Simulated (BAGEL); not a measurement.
**UHF/6-31G(d) (density fitting with qzvpp-jkfit, spherical functions) run of C3H7O (SMILES C[CH]OC)**

What is the energy change on altering one bond length of C3H7O at UHF/6-31G* (density fitting with qzvpp-jkfit, spherical functions)? 

Program for the calculation: BAGEL 1.2.2.

2 further runs of the same task are left out: 2 set aside as unsound or not needed. Runs told in other sessions of the task aren't counted.

### 1 The structure to begin with

The species is C3H7O (11 atoms), meant as a doublet with charge 0. SMILES: `C[CH]OC`. Geometry: relaxed at GFN2-xTB. This is one conformer, not always the lowest.

Bond lengths: C1–C2 1.481 Å, C2–O3 1.374 Å, O3–C4 1.400 Å, C1–H5 1.087 Å, C1–H6 1.089 Å, C1–H7 1.098 Å, C2–H8 1.080 Å, C4–H9 1.096 Å, C4–H10 1.096 Å, C4–H11 1.089 Å. Some angles: C1–C2–O3 116.1°, C2–O3–C4 115.7°, C1–C2–H8 120.9°, O3–C2–H8 117.3°, C2–C1–H5 109.4°, C2–C1–H6 110.2°, C2–C1–H7 112.4°, O3–C4–H9 111.3°, O3–C4–H10 111.3°, O3–C4–H11 106.8°.

### 2 A single-point energy at UHF/6-31G(d) (density fitting with qzvpp-jkfit, spherical functions)

File calc.json:

```json
{ "bagel": [

{
  "title": "molecule",
  "basis": "6-31gs.json",
  "df_basis": "qzvpp-jkfit",
  "angstrom": true,
  "geometry": [
    { "atom": "C", "xyz": [      -1.465970,       1.094390,      -0.183080 ] },
    { "atom": "C", "xyz": [      -0.546870,      -0.009760,       0.175450 ] },
    { "atom": "O", "xyz": [       0.662680,      -0.026290,      -0.475940 ] },
    { "atom": "C", "xyz": [       1.575970,      -0.993290,      -0.037910 ] },
    { "atom": "H", "xyz": [      -1.314070,       1.366000,      -1.224700 ] },
    { "atom": "H", "xyz": [      -2.500130,       0.786330,      -0.035600 ] },
    { "atom": "H", "xyz": [      -1.298790,       1.991910,       0.426630 ] },
    { "atom": "H", "xyz": [      -0.592250,      -0.475600,       1.148920 ] },
    { "atom": "H", "xyz": [       1.789880,      -0.884470,       1.031950 ] },
    { "atom": "H", "xyz": [       1.198630,      -2.006930,      -0.217210 ] },
    { "atom": "H", "xyz": [       2.490910,      -0.842280,      -0.608510 ] }
  ]
},

{ "title": "uhf", "nopen": 1 },

{ "title": "print", "file": "orbitals.molden", "orbitals": true }

]}
```

The basis set 6-31G* is read from a file made from the Basis Set Exchange's data (not shown).

Run with:

```sh
$ BAGEL_NUM_THREADS=1 BAGEL calc.json > calc.out
```

What it wrote:

```text
* using 1 threads per process

  ===============================================================
  ===============================================================

  *** Geometry ***

  { "atom" : "C", "xyz" : [     -2.770282,      2.068097,     -0.345971 ] },
  { "atom" : "C", "xyz" : [     -1.033435,     -0.018444,      0.331552 ] },
  { "atom" : "O", "xyz" : [      1.252284,     -0.049681,     -0.899396 ] },
  { "atom" : "C", "xyz" : [      2.978152,     -1.877046,     -0.071640 ] },
  { "atom" : "H", "xyz" : [     -2.483232,      2.581366,     -2.314348 ] },
  { "atom" : "H", "xyz" : [     -4.724561,      1.485948,     -0.067274 ] },
  { "atom" : "H", "xyz" : [     -2.454357,      3.764164,      0.806214 ] },
  { "atom" : "H", "xyz" : [     -1.119190,     -0.898754,      2.171144 ] },
  { "atom" : "H", "xyz" : [      3.382383,     -1.671406,      1.950103 ] },
  { "atom" : "H", "xyz" : [      2.265082,     -3.792548,     -0.410467 ] },
  { "atom" : "H", "xyz" : [      4.707138,     -1.591679,     -1.149917 ] },

  Number of auxiliary basis functions:      428

  Since a DF basis is specified, we compute 2- and 3-index integrals:
    o Being stored without compression. Storage requirement is 0.017 GB

  Number of basis functions:       70
  Number of electrons      :       33

    * METHOD: MOLECULE                             0.18

  *** Open-shell HF ***

  === Nuclear Repulsion ===
   125.2760082523

      * DIIS with orbital gradients will be used.

  === UHF iteration (6-31gs.json) ===
      0       -192.33429502          0.03625164           0.07
      1       -192.44336173          0.01856396           0.07
      2       -192.46440078          0.01166052           0.07
      3       -192.47589880          0.00133764           0.07
      4       -192.47643383          0.00045268           0.07
      5       -192.47652291          0.00016848           0.07
      6       -192.47656553          0.00004802           0.07
      7       -192.47657106          0.00001979           0.07
      8       -192.47657221          0.00000959           0.07
      9       -192.47657268          0.00000300           0.07
     10       -192.47657273          0.00000159           0.07
     11       -192.47657274          0.00000069           0.07
     12       -192.47657275          0.00000022           0.07
     13       -192.47657275          0.00000008           0.07
     14       -192.47657275          0.00000003           0.07
     15       -192.47657275          0.00000002           0.07
     16       -192.47657275          0.00000001           0.07
     17       -192.47657275          0.00000001           0.07
    * SCF iteration converged.

    * S^2 (UHF) is 0.7612

    * Permanent dipole moment:
           (   -0.050921,     0.291914,    -0.425530) a.u.

    * METHOD: UHF                                  1.36

    * METHOD: PRINT                                0.01

  ===============================================================
```

It took 1.7 s on 1 thread of Arm Neoverse V1, shared host.

### 3 The distorted shape

File job.json:

```json
{ "bagel": [

{
  "title": "molecule",
  "basis": "6-31gs.json",
  "df_basis": "qzvpp-jkfit",
  "angstrom": true,
  "geometry": [
    { "atom": "C", "xyz": [      -1.498053,       1.078069,      -0.343543 ] },
    { "atom": "C", "xyz": [      -0.578953,      -0.026081,       0.014987 ] },
    { "atom": "O", "xyz": [       0.630597,      -0.042611,      -0.636403 ] },
    { "atom": "C", "xyz": [       1.543887,      -1.009611,      -0.198373 ] },
    { "atom": "H", "xyz": [      -1.346153,       1.349679,      -1.385163 ] },
    { "atom": "H", "xyz": [      -2.532213,       0.770009,      -0.196063 ] },
    { "atom": "H", "xyz": [      -1.330873,       1.975589,       0.266167 ] },
    { "atom": "H", "xyz": [      -0.624333,      -0.491921,       0.988457 ] },
    { "atom": "H", "xyz": [       1.789880,      -0.884470,       1.031950 ] },
    { "atom": "H", "xyz": [       1.166547,      -2.023251,      -0.377673 ] },
    { "atom": "H", "xyz": [       2.458827,      -0.858601,      -0.768973 ] }
  ]
},

{ "title": "uhf", "nopen": 1 },

{ "title": "print", "file": "orbitals.molden", "orbitals": true }

]}
```

The basis set 6-31G* is read from a file made from the Basis Set Exchange's data (not shown).

Run with:

```sh
$ BAGEL_NUM_THREADS=1 BAGEL job.json > job.out
```

What it wrote:

```text
* using 1 threads per process

  ===============================================================
  ===============================================================

  *** Geometry ***

  { "atom" : "C", "xyz" : [     -2.830910,      2.037255,     -0.649202 ] },
  { "atom" : "C", "xyz" : [     -1.094063,     -0.049286,      0.028321 ] },
  { "atom" : "O", "xyz" : [      1.191656,     -0.080523,     -1.202627 ] },
  { "atom" : "C", "xyz" : [      2.917524,     -1.907888,     -0.374871 ] },
  { "atom" : "H", "xyz" : [     -2.543860,      2.550524,     -2.617579 ] },
  { "atom" : "H", "xyz" : [     -4.785189,      1.455106,     -0.370505 ] },
  { "atom" : "H", "xyz" : [     -2.514985,      3.733322,      0.502983 ] },
  { "atom" : "H", "xyz" : [     -1.179818,     -0.929596,      1.867913 ] },
  { "atom" : "H", "xyz" : [      3.382383,     -1.671406,      1.950103 ] },
  { "atom" : "H", "xyz" : [      2.204454,     -3.823390,     -0.713699 ] },
  { "atom" : "H", "xyz" : [      4.646510,     -1.622521,     -1.453148 ] },

  Number of auxiliary basis functions:      428

  Since a DF basis is specified, we compute 2- and 3-index integrals:
    o Being stored without compression. Storage requirement is 0.017 GB

  Number of basis functions:       70
  Number of electrons      :       33

    * METHOD: MOLECULE                             0.18

  *** Open-shell HF ***

  === Nuclear Repulsion ===
   124.6790173180

      * DIIS with orbital gradients will be used.

  === UHF iteration (6-31gs.json) ===
      0       -192.31860341          0.03635360           0.07
      1       -192.42735477          0.01895097           0.07
      2       -192.44908557          0.01203760           0.07
      3       -192.46132565          0.00135515           0.07
      4       -192.46188339          0.00046490           0.07
      5       -192.46197508          0.00017213           0.07
      6       -192.46201843          0.00004687           0.07
      7       -192.46202385          0.00001929           0.07
      8       -192.46202499          0.00000954           0.07
      9       -192.46202546          0.00000307           0.08
     10       -192.46202551          0.00000160           0.07
     11       -192.46202553          0.00000071           0.07
     12       -192.46202553          0.00000024           0.07
     13       -192.46202553          0.00000009           0.07
     14       -192.46202553          0.00000004           0.07
     15       -192.46202553          0.00000002           0.08
     16       -192.46202553          0.00000001           0.07
     17       -192.46202553          0.00000001           0.07
    * SCF iteration converged.

    * S^2 (UHF) is 0.7611

    * Permanent dipole moment:
           (   -0.011214,     0.290479,    -0.348440) a.u.

    * METHOD: UHF                                  1.44

    * METHOD: PRINT                                0.01

  ===============================================================
```

Run time: 1.8 s. Hardware: 1 thread of Arm Neoverse V1, shared host.

### 4 What came out

At UHF/6-31G* (density fitting with qzvpp-jkfit, spherical functions):

| quantity | value |
| --- | --- |
| first shape: total energy | -192.47657 Eh |
| first shape: dipole moment | 1.32 D |
| first shape: ⟨S²⟩ | 0.761 |
| distorted shape: total energy | -192.46203 Eh |
| distorted shape: dipole moment | 1.15 D |
| distorted shape: ⟨S²⟩ | 0.761 |
| energy change with the C4–H9 bond stretched from 1.096 to 1.261 Å | 0.396 eV |

**Reading.** With the C4–H9 bond stretched from 1.096 to 1.261 Å the energy rises by 0.40 eV (38.2 kJ/mol). The first shape isn't relaxed at this level, so the change isn't measured from a minimum.
